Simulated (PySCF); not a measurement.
# One shape, several levels: BOF (fluoro(oxo)borane)

Wanted: a comparison of 4 runs (r2SCAN/STO-3G, CCSDTQ/STO-3G, NEVPT2(2,2)/STO-3G, QCISD(T)/STO-3G) of BOF (fluoro(oxo)borane). The job is set up through a Python script.

The calculation is run with PySCF 2.14.0.

11 further runs of the same task are left out: 5 that didn't finish, 6 set aside as unsound or not needed.

### 1 The molecule

BOF has 3 atoms, charge 0, and is taken as a singlet. As SMILES, `O=BF`. The shape is that of a PBE0-D4/def2-TZVP optimisation.

Bond lengths: O1–B2 1.206 Å, B2–F3 1.282 Å. Angles: O1–B2–F3 180.0°.

### 2 The energy at r2SCAN/STO-3G (run 1)

The input, run.py:

```python
from pyscf import gto, dft

mol = gto.M(
    atom='''
O      0.983100    -0.565100     0.479900
B      0.020300    -0.011600     0.009900
F     -1.003400     0.576800    -0.489800
''',
    verbose=3,
    max_memory=1860,
    basis='sto-3g',
)

ks = dft.RKS(mol, xc='r2scan')
ks.conv_tol = 1e-10
ks.grids.level = 5
ks.kernel()
if not ks.converged:
    ks = ks.newton().run(ks.mo_coeff, ks.mo_occ)

e_final = ks.e_tot
print('E(%s) = %.9f' % ('R2SCAN', e_final))
```

Launch:

```sh
OMP_NUM_THREADS=1 python run.py
```

Output:

```text
converged SCF energy = -197.136352397747
E(R2SCAN) = -197.136352398
```

Run time: 3.6 s. Hardware: 1 thread of Intel Xeon Platinum 8259CL at 2.50GHz (Skylake/Cascade Lake), shared host; peak memory 0.18 GiB.

### 3 The energy at CCSDTQ/STO-3G (run 2)

The input, geometry.xyz:

```xyz
3

O      0.983100    -0.565100     0.479900
B      0.020300    -0.011600     0.009900
F     -1.003400     0.576800    -0.489800
```

The input, calc.py:

```python
from pyscf import gto, scf, cc

mol = gto.M(
    atom='geometry.xyz',
    max_memory=1860,
    basis='sto-3g',
    verbose=3,
)

mf = scf.RHF(mol)
mf.conv_tol = 1e-10
mf.kernel()
if not mf.converged:
    mf = mf.newton().run(mf.mo_coeff, mf.mo_occ)

mycc = cc.CCSDTQ(mf, frozen=3)
mycc.kernel()
etot = mycc.e_tot
print('E = %.10f Eh' % etot)
```

Launch:

```sh
OMP_NUM_THREADS=1 python calc.py
```

Output:

```text
converged SCF energy = -196.327840179449
_make_eris_incore_RCCSDTQ
RCCSDTQ converged
E(RCCSDTQ) = -196.4837980592047   E_corr = -0.1559578797555262
E_corr(same-spin) = -0.0339759527264458
E_corr(oppo-spin) = -0.12198192702908
E = -196.4837980592 Eh
```

Run time: 15 s. Hardware: 1 thread of Intel Xeon Platinum 8259CL at 2.50GHz (Skylake/Cascade Lake), shared host; peak memory 0.12 GiB.

### 4 The energy at NEVPT2(2,2)/STO-3G (run 3)

The input, run.py:

```python
import numpy
from pyscf import gto, scf, mp, mcscf, mrpt

mol = gto.M(
    atom='''
O      1.857790    -1.067884     0.906880
B      0.038361    -0.021921     0.018708
F     -1.896151     1.089994    -0.925588
''',
    unit='bohr',
    basis='sto-3g',
    verbose=3,
    max_memory=1860,
)

mf = scf.RHF(mol)
mf.conv_tol = 1e-10
mf.kernel()
if not mf.converged:
    mf = mf.newton().run(mf.mo_coeff, mf.mo_occ)

pt = mp.MP2(scf.addons.convert_to_uhf(mf)).run()
noons, natorbs = mcscf.addons.make_natural_orbitals(pt)
print('natural occupations', numpy.round(noons[:40], 4))
cas = mcscf.CASSCF(mf, 2, 2)
cas.fix_spin_(ss=0.0)
cas.natorb = True
cas.kernel(natorbs)
e_pt2 = mrpt.NEVPT(cas).kernel()
energy = cas.e_tot + e_pt2
print(f'total energy: {energy:.8f} hartree')
```

Launch:

```sh
OMP_NUM_THREADS=1 python run.py
```

Output:

```text
converged SCF energy = -196.327840148125
E(UMP2) = -196.467524487842  E_corr = -0.139684339717368
E(SCS-UMP2) = -196.464193341079  E_corr = -0.136353192953734
natural occupations [2.     2.     2.     1.9995 1.9979 1.9927 1.9927 1.9873 1.9779 1.9554
 1.9554 0.0524 0.0524 0.0274 0.0093]
CASSCF energy = -196.349807560324
CASCI E = -196.349807560324  E(CI) = -1.44786032714762  S^2 = 0.0000000
Sr    (-1)',   E = -0.00000000000013
Si    (+1)',   E = -0.00000000000203
Sijrs (0)  ,   E = -0.05770255709611
Sijr  (+1) ,   E = -0.01082157928200
Srsi  (-1) ,   E = -0.00007668295374
Srs   (-2) ,   E = -0.00028399676518
Sij   (+2) ,   E = -0.00165937796371
Sir   (0)' ,   E = -0.04575802420799
Nevpt2 Energy = -0.116302218270882
total energy: -196.46610978 hartree
```

Wall time 1 s (1 thread of Intel Xeon Platinum 8259CL at 2.50GHz (Skylake/Cascade Lake), shared host); peak memory 0.12 GiB.

### 5 The energy at QCISD(T)/STO-3G (run 4)

The input, job.py:

```python
from pyscf import gto, scf, cc

mol = gto.M(
    atom='''
O    0.983100  -0.565100   0.479900
B    0.020300  -0.011600   0.009900
F   -1.003400   0.576800  -0.489800
''',
    spin=0,
    charge=0,
    basis='sto-3g',
    verbose=3,
    max_memory=1860,
)

calc0 = scf.RHF(mol)
calc0.conv_tol = 1e-10
calc0.kernel()
if not calc0.converged:
    calc0 = calc0.newton().run(calc0.mo_coeff, calc0.mo_occ)

mycc = cc.QCISD(calc0, frozen=3)
mycc.kernel()
e_t = mycc.qcisd_t()
e_tot = mycc.e_tot + e_t
print('Final energy', e_tot)
```

Launch:

```sh
OMP_NUM_THREADS=1 python job.py
```

Output:

```text
converged SCF energy = -196.327840179449
E(QCISD) = -196.4762423765634  E_corr = -0.148402197114237
QCISD(T) correction = -0.00907833730922495
Final energy -196.48532071387262
```

Run time: 0.86 s. Hardware: 1 thread of Intel Xeon Platinum 8259CL at 2.50GHz (Skylake/Cascade Lake), shared host; peak memory 0.1 GiB.

### 6 All runs side by side

```tsv
run	level	integration grid	frozen core orbitals	energy (Eh)	dipole moment (D) of the reference	HOMO energy (eV)	LUMO energy (eV)	wall time
1	r2SCAN/STO-3G	5	–	-197.136352	1.59	-5.18	4.83	3.6 s
2	CCSDTQ/STO-3G	–	3	-196.483798	1.52	-10.65	10.60	15 s
3	NEVPT2(2,2)/STO-3G	–	–	-196.466110	1.52	-10.65	10.60	1 s
4	QCISD(T)/STO-3G	–	3	-196.485321	1.52	-10.65	10.60	0.86 s
```

### 7 Results

| quantity | value |
| --- | --- |
| run 4: total energy | -196.48532 Eh |
| run 4: dipole moment (Hartree–Fock density) | 1.52 D |
| run 4: HOMO energy (Hartree–Fock orbitals) | -10.65 eV |
| run 4: LUMO energy (Hartree–Fock orbitals) | 10.60 eV |
| run 4: HOMO–LUMO gap (Hartree–Fock orbitals) | 21.25 eV |
| run 4: correlation energy (3 core orbitals frozen) | -157.5 mEh |
| run 4: (T) correction | -9.08 mEh |
| run 4: T1 diagnostic | 0.021 |

What this shows: In runs 1, 2, 3, 4 the basis is minimal, so the values are rough. All runs together took 21 s, the longest 15 s.
